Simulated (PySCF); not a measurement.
Work out the structure from these simulated measurements.

Formula: C3H3F3.

- 13C NMR: chemical shifts (computed TMS as zero) by class: 161.9 (1 C), 131.2 (1 C), 13.6 (1 C) ppm [GIAO PBE0/pcSseg-1]
- UV, strongest line: among the 10 lowest singlet transitions: S3 at 7.85 eV (158 nm, f = 0.482) [TDDFT wB97X-D/def2-SVPD]
- Polarisability: 40.4 au [wB97X-D/def2-SVPD]
- XPS: C1s 291.8, C1s 293.4, C1s 295.3, F1s 693.5, F1s 694.2, F1s 694.3 eV [ΔSCF SCAN, pcX-2 on the ionised atom, pcseg-1 elsewhere, spin-free X2C]
- Triplet: lowest triplet excitation (Tamm–Dancoff): 4.58 eV [TDA wB97X-D/def2-SVPD]
- Rotational structure: rotational constants A, B, C: 5.183, 3.213, 2.008 GHz [PBE0-D3(BJ)/def2-SVP]

The electronic properties come from PySCF, for the isolated species, density fitting. Levels stand in brackets. Isolated species at its PBE0-D3(BJ)/def2-SVP geometry, gas phase. NMR values are class means; diastereotopic atoms form classes of their own.

Problem. What is the compound? Reason from the data.

Solution. Numbering: `[CH3:1][C:2]([F:3])=[C:4]([F:5])[F:6]`. Its formula, C3H3F3, gives 1 degree of unsaturation: 0 rings and 1 π bond in the structure found. 3 carbons fall into 3 classes; from least to most shielded: =CF2 carbon [C4] (161.9 ppm), vinylic C–F carbon [C2] (131.2 ppm), allylic carbon [C1] (13.6 ppm). The core levels belong to: C1s 291.8 eV, allylic carbon [C1]; C1s 293.4 eV, vinylic C–F carbon [C2]; C1s 295.3 eV, =CF2 carbon [C4]; F1s 693.5 eV, vinyl fluorine [F3]; F1s 694.2 eV, vinyl fluorine [F6]; F1s 694.3 eV, vinyl fluorine [F5]. The optimised geometry has point group Cs and is an asymmetric top. Structure: `CC(F)=C(F)F`. Computed isomers that give other values at the same levels: `C=CC(F)(F)F` (core binding energies: C1s 291.5, C1s 291.7, C1s 298.4, F1s 694.1 (×3) eV); `F/C=C/C(F)F` (rotational constant A: 8.542 GHz; this holds for the one conformer computed); `F/C=C\C(F)F` (rotational constant A: 6.889 GHz; this holds for the one conformer computed). The assignments are read from this structure; whether some other isomer fits the data as well wasn't checked.

Cost: 7 timed runs behind this (inputs of 9 atoms) needed 8.4 to 56 s of wall time each (median 28 s), on one thread of various Arm Neoverse processors (where recorded). Of these: PBE0/pcSseg-1 NMR shielding, 8.4 s; TDDFT wB97X-D/def2-SVPD, 28 s; PBE0-D3(BJ)/def2-SVP geometry optimisation (3 runs), 22 to 56 s each. Each time covers all that its run computed. Some hosts were shared with other jobs.
